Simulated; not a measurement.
The input, for the program:

```yaml
crystal:
  periodic: [false, false, false]
  atoms:
    - {symbol: C, position_ang: [0.000000, 0.000000, 0.000000]}
    - {symbol: Li, position_ang: [0.000000, 0.000000, 2.292400]}
basis:
  gaussian: {orbitals: aug-cc-pVDZ, point_charges: [{charge: -1.00, position_ang: [4.553, -0.004, -0.218]}]}
total_charge: 1
magnetization: {spin_polarized: true, initial_magnetization: 2}
correlation: {method: ccsd_t, electrons: valence}
output: {forces: true}
```

```sh
$ dft run in.yaml --threads 1 --pin off --events-out ev --progress --plain --max-ram 2393MiB
```

The program prints:

```
438 factors; integrals over basis functions are off by at most 6.4e-4 eV
mean field evaluation 1: about -1225.2652 eV, gradient 8.3e0 eV
mean field evaluation 2: about -1225.2672 eV, gradient 8.3e0 eV
mean field evaluation 4: about -1225.7394 eV, gradient 6.0e-1 eV
mean field evaluation 8: about -1225.7478 eV, gradient 4.5e-3 eV
mean field evaluation 16: about -1225.7475 eV, gradient 8.6e-2 eV
mean field evaluation 32: about -1225.7090 eV, gradient 4.3e-1 eV
mean field evaluation 64: about -1225.6433 eV, gradient 1.4e0 eV
mean field evaluation 96: about -1218.7628 eV, gradient 1.8e-2 eV
mean field evaluation 128: about -1225.0641 eV, gradient 4.9e-3 eV
mean field evaluation 160: about -1225.3612 eV, gradient 4.7e0 eV
mean field evaluation 192: about -1225.0641 eV, gradient 2.3e-3 eV
mean field -1225.74779331 eV, -45.0454005624 hartree, gradient 5.8e-6 eV, S^2 2.008484; 11 other end points of the search recorded, 0 dependent functions left out
determinant -1225.74779331 eV, -45.0454005624 hartree, with singles and doubles -1227.79526432 eV, -45.1206437341 hartree
determinant -1225.66164573 eV, -45.0422346973 hartree, with singles and doubles -1227.71432271 eV, -45.1176691850 hartree
determinant -1225.06407980 eV, -45.0202745542 hartree, with singles and doubles -1227.12641358 eV, -45.0960639230 hartree
determinant -1225.74779331 eV, -45.0454005624 hartree, with singles and doubles -1227.79695769 eV, -45.1207059646 hartree
determinant -1225.66164573 eV, -45.0422346973 hartree, with singles and doubles -1227.71542845 eV, -45.1177098202 hartree
1 core orbitals not correlated: weight in the atoms' cores, before any rotation towards them, 1.000 or more for the frozen orbitals, at most 0.000 for the correlated occupied ones
reference -1225.74779331 eV, -45.0454005624 hartree; 4, 2 occupied and 41, 43 virtual orbitals, 438 factors
second order -1.46490748 eV of doubles, -0.00000000 eV of singles
cycle   1  -2.04916341 eV  change    9.8e-7 eV  update   2.5e-6
cycle   2  -2.04916252 eV  change    8.8e-7 eV  update   1.6e-6
cycle   3  -2.04916233 eV  change    1.9e-7 eV  update   7.9e-7
cycle   4  -2.04916244 eV  change   -1.0e-7 eV  update   4.6e-7
cycle   5  -2.04916261 eV  change   -1.7e-7 eV  update   3.6e-7
cycle   6  -2.04916275 eV  change   -1.4e-7 eV  update   3.1e-7
cycle   7  -2.04916268 eV  change    7.0e-8 eV  update   2.6e-7
cycle   8  -2.04916265 eV  change    2.2e-8 eV  update   2.2e-7
cycle   9  -2.04916264 eV  change    1.4e-8 eV  update   1.7e-7
cycle  10  -2.04916258 eV  change    6.2e-8 eV  update   1.3e-7
cycle  11  -2.04916254 eV  change    3.8e-8 eV  update   9.6e-8
cycle  12  -2.04916254 eV  change   -3.1e-9 eV  update   6.5e-8
cycle  13  -2.04916258 eV  change   -3.6e-8 eV  update   3.3e-8
perturbative correction -0.03457045 eV, -0.0012704406 hartree
the calculation of the forces begins
Total energy: -1227.83152634 eV, -45.1219763387 hartree
Atom 0 at     0.000000     0.000000     0.000000 Å, force     0.146918    -0.000129    -0.078815 eV/Å
Atom 1 at     0.000000     0.000000     2.292400 Å, force     0.388901    -0.000342    -0.142649 eV/Å
Dipole moment:     0.066077    -0.000058     1.233311 e Å
```

Forces (eV/Å):
```
C    0.147  0.000 -0.079
Li   0.389  0.000 -0.143
```

Ran on 1 thread of Arm Neoverse V1, shared host: 5.5 s wall, 0.23 GiB peak host memory.
